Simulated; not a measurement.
The cluster C₄H₅⁺ (the lowest singlet isomer of a short search). Total charge 1; singlet. Geometry PBE-D4/def2-SVP, basis def2-TZVP.

```xyz
9

C    -1.213    0.263    0.806
C    -0.039    0.044    0.097
C     0.643   -0.361   -1.124
C    -0.008    0.482    1.414
H     1.730   -0.163   -1.087
H    -2.313    0.266    0.858
H     0.557    0.790    2.306
H     0.471   -1.452   -1.268
H     0.172    0.131   -2.002
```

```csv
run,HOMO (eV),LUMO (eV)
A,-15.52,-7.45
B,-15.91,-6.97
C,-14.30,-8.40
D,-15.73,-7.19
E,-14.58,-8.03
F,-15.33,-7.58
```

B3LYP takes the VWN-RPA correlation. HSE06 is defined as in plane-wave codes, on full-range PBE exchange. The structure comes from a short search, and lower isomers may exist.

Problem. The runs used B3LYP, HSE06, PBE, PBE0, r2SCAN, r2SCAN0. Estimate which is which.

Solution. A B3LYP (20 % exact exchange); B r2SCAN0 (25 % exact exchange); C PBE (0 % exact exchange); D PBE0 (25 % exact exchange); E r2SCAN (0 % exact exchange); F HSE06 (range-separated). Exact exchange lowers occupied and raises empty levels; among semilocal functionals meta-GGAs tend to open the gap a little, and such runs are hard to tell apart. The gap grows from 5.90 eV (PBE) to 8.94 eV (r2SCAN0).

Run times: 6 timed runs behind this (inputs of 9 atoms) took 0.75 to 1.6 s of wall time each (median 1 s), on 4 threads of Arm Neoverse V2. Of these: PBE-D4/def2-TZVP single point, 0.75 s. Launch command: `dft run in.yaml --threads 4 --pin off --events-out ev --progress --plain --max-ram 3916MiB`. The hosts were shared with other jobs. The program was a development build.
